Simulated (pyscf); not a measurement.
`[OH][Nb]([F])([F])([F])[Cl]` -> `[O]=[NbH]([F])[F]` + `[F][Cl]`, a multi-bond step (singlet surface; H–O, F–Nb, Cl–Nb broken, H–Nb, Cl–F formed). Optimised with ωB97X-D3(BJ)/def2-SVP in PySCF. Energies in kcal/mol from the reactant's lowest minimum found.

Small-basis levels: PySCF, no dispersion term, spherical d functions. 

Problem. In single points B3LYP/6-31G*+LANL2DZ puts the saddle at 151.5 kcal/mol and the reaction energy at +120.1 kcal/mol. Should these be trusted to within a few kcal/mol? Compare with ωB97M-D3(BJ)/def2-TZVP.

Solution. ωB97M-D3(BJ)/def2-TZVP gives ΔE‡ = 176.4 kcal/mol and ΔE = +126.1 kcal/mol. B3LYP/6-31G*+LANL2DZ lies 24.9 kcal/mol under it in the barrier and 6.0 kcal/mol under it in the reaction energy, so on this step it does not hold to within 3.0 kcal/mol. ωB97M-D3(BJ)/def2-TZVP has limits of its own. On the product side the descent ends in a complex (not fully relaxed), 4.2 kcal/mol under the separated species and 52.6 kcal/mol under the saddle at ωB97X-D3(BJ)/def2-TZVP. At ωB97X-D3(BJ)/def2-TZVP the barrier from the zero used here is 180.2 kcal/mol. The same reactants have a lower exit, to O=Nb(F)(F)–F + HCl (barrier +22.0 kcal/mol at ωB97M-D3(BJ)/def2-TZVP, against +176.4 kcal/mol here). One saddle was located; it need not be the lowest between these sides. One closed-shell reference is unstable to symmetry breaking; treat the single-reference values with care. In the def2 sets elements past Kr carry core potentials, without spin-orbit coupling.
